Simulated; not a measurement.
Input:

Input:
```yaml
crystal:
  periodic: [false, false, false]
  atoms:
    - {symbol: N, position_ang: [-0.00148481, 0.14913933, -1.10531098]}
    - {symbol: N, position_ang: [0.08139027, -0.30823608, -0.00612211]}
    - {symbol: O, position_ang: [-0.00358196, 0.15013716, 1.18730774]}
basis:
  gaussian:
    orbitals: def2-TZVP
hamiltonian:
  xc: b3lyp
  dispersion: d3bj
total_charge: -1
magnetization: {spin_polarized: true, initial_magnetization: 1}
relax: {f_tol: 0.002, max_steps: 150}
```

Problem. What final total energy does it print?

Solution. -184.73539 Eh (B3LYP-D3(BJ)/def2-TZVP). The basis has 93 functions.
